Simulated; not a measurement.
Born–Oppenheimer molecular dynamics of BFH₃N (6 atoms, charge 0, multiplicity 1). It starts from a relaxed structure.

Theory: RKS BHLYP-D4/6-31G.

- ensemble: NVT, Langevin thermostat
- time step: 0.5 fs
- steps asked: 250
- set temperature: 300 K
- friction: 0.02 /fs
- seed: 492626

Frames 0.5 fs apart, positions in Å.

Velocities at 100 fs (Å/ps):

```
B -1.09 -2.19 -0.34
N 1.93 0.01 -4.62
H -9.28 -7.03 -11.63
H -19.27 -7.64 20.97
F 0.65 2.18 -6.47
H -25.63 19.46 -4.11
```

```xyz
6
Properties=species:S:1:pos:R:3 time_fs=100 energy_less_start_eV=0.216 T=235
B -0.163 0.175 0.106
N -0.163 -0.156 1.463
H -0.939 -0.443 1.954
H 0.701 -0.376 1.919
F 1.010 0.288 -0.530
H -1.220 0.332 -0.596
6
Properties=species:S:1:pos:R:3 time_fs=100.5 energy_less_start_eV=0.220 T=234
B -0.164 0.174 0.106
N -0.162 -0.156 1.460
H -0.946 -0.447 1.950
H 0.692 -0.379 1.930
F 1.011 0.289 -0.534
H -1.231 0.341 -0.596
6
Properties=species:S:1:pos:R:3 time_fs=101 energy_less_start_eV=0.212 T=212
B -0.164 0.172 0.105
N -0.161 -0.157 1.458
H -0.956 -0.451 1.950
H 0.685 -0.382 1.942
F 1.011 0.289 -0.537
H -1.238 0.349 -0.593
6
Properties=species:S:1:pos:R:3 time_fs=101.5 energy_less_start_eV=0.196 T=219
B -0.165 0.171 0.104
N -0.160 -0.158 1.456
H -0.966 -0.454 1.950
H 0.679 -0.385 1.953
F 1.012 0.290 -0.541
H -1.240 0.357 -0.586
6
Properties=species:S:1:pos:R:3 time_fs=102 energy_less_start_eV=0.176 T=243
B -0.166 0.170 0.103
N -0.159 -0.158 1.453
H -0.978 -0.456 1.950
H 0.673 -0.386 1.963
F 1.013 0.290 -0.544
H -1.238 0.363 -0.575
6
Properties=species:S:1:pos:R:3 time_fs=102.5 energy_less_start_eV=0.152 T=277
B -0.168 0.169 0.101
N -0.158 -0.160 1.450
H -0.988 -0.456 1.949
H 0.668 -0.387 1.974
F 1.015 0.290 -0.548
H -1.231 0.369 -0.563
6
Properties=species:S:1:pos:R:3 time_fs=103 energy_less_start_eV=0.127 T=338
B -0.169 0.167 0.099
N -0.157 -0.161 1.448
H -0.999 -0.454 1.948
H 0.664 -0.387 1.986
F 1.016 0.291 -0.552
H -1.221 0.374 -0.549
6
Properties=species:S:1:pos:R:3 time_fs=103.5 energy_less_start_eV=0.105 T=388
B -0.171 0.166 0.097
N -0.157 -0.164 1.445
H -1.008 -0.451 1.944
H 0.661 -0.387 1.996
F 1.018 0.292 -0.555
H -1.208 0.379 -0.532
6
Properties=species:S:1:pos:R:3 time_fs=104 energy_less_start_eV=0.086 T=416
B -0.173 0.164 0.095
N -0.157 -0.166 1.442
H -1.014 -0.447 1.938
H 0.658 -0.387 2.005
F 1.020 0.293 -0.559
H -1.192 0.383 -0.512
6
Properties=species:S:1:pos:R:3 time_fs=104.5 energy_less_start_eV=0.078 T=421
B -0.175 0.162 0.093
N -0.157 -0.169 1.439
H -1.017 -0.442 1.931
H 0.654 -0.385 2.012
F 1.021 0.294 -0.563
H -1.176 0.388 -0.492
6
Properties=species:S:1:pos:R:3 time_fs=105 energy_less_start_eV=0.082 T=425
B -0.177 0.159 0.091
N -0.157 -0.172 1.436
H -1.016 -0.437 1.923
H 0.652 -0.383 2.018
F 1.023 0.295 -0.567
H -1.161 0.392 -0.472
6
Properties=species:S:1:pos:R:3 time_fs=105.5 energy_less_start_eV=0.101 T=406
B -0.178 0.157 0.089
N -0.157 -0.175 1.433
H -1.015 -0.430 1.912
H 0.650 -0.381 2.021
F 1.025 0.297 -0.572
H -1.147 0.396 -0.453
```

Of the whole run (125 fs, mean temperature of the second half 284 K): A run of 0.12 ps of so small a system gives no equilibrium averages. Limits of this set-up: no polarisation functions.

Run time: 3.2 min on 1 thread of Arm Neoverse V1 (shared host), peak memory 0.079 GiB.
